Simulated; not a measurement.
Program: an electronic-structure code.

input.yaml

```yaml
crystal:
  periodic: [false, false, false]
  atoms:
    - { symbol: B, position_ang: [0.031772, 0.015819, 0.071263] }
    - { symbol: H, position_ang: [0.346928, 0.690732, 1.040222] }
    - { symbol: H, position_ang: [0.866026, -0.011938, -0.821247] }
    - { symbol: H, position_ang: [-1.136672, 0.05425, -0.268795] }
    - { symbol: S, position_ang: [0.327288, -1.866565, 0.865472] }
    - { symbol: H, position_ang: [-0.239676, -2.698107, -0.061685] }
    - { symbol: H, position_ang: [-0.731666, -2.02139, 1.718069] }
basis:
  gaussian: { orbitals: def2-SVP }
hamiltonian:
  xc: blyp
neb:
  order_check: false
  images: 6
  f_tol: 0.03
  max_iterations: 8
  climbing: false
  final_atoms:
    - { symbol: B, position_ang: [0.031772, 0.015819, 0.071263] }
    - { symbol: H, position_ang: [0.346928, 0.690732, 1.040222] }
    - { symbol: H, position_ang: [0.866026, -0.011938, -0.821247] }
    - { symbol: H, position_ang: [-1.136672, 0.05425, -0.268795] }
    - { symbol: S, position_ang: [0.327288, -1.866565, 0.865472] }
    - { symbol: H, position_ang: [-0.239676, -2.698107, -0.061685] }
    - { symbol: H, position_ang: [-0.731666, -2.02139, 1.718069] }
  initial_path: idpp
```

Launched with:

```bash
$ dft run input.yaml --threads 1 --pin off --max-ram 2048MiB --backend cpu --events-out ev --progress --plain --runs-dir out
```

Question: Does this input run?

Answer: The input was rejected before any iteration.

```
Error: invalid value for `neb.final_atoms`: is identical to crystal.atoms — the two endpoints must differ for a path to exist
```

Time and hardware: the BLYP/def2-SVP path search behind this (7 atoms in its input) lasted 0.02 s of wall time on one thread of Arm Neoverse V2. The host was shared, and the program was a development build.
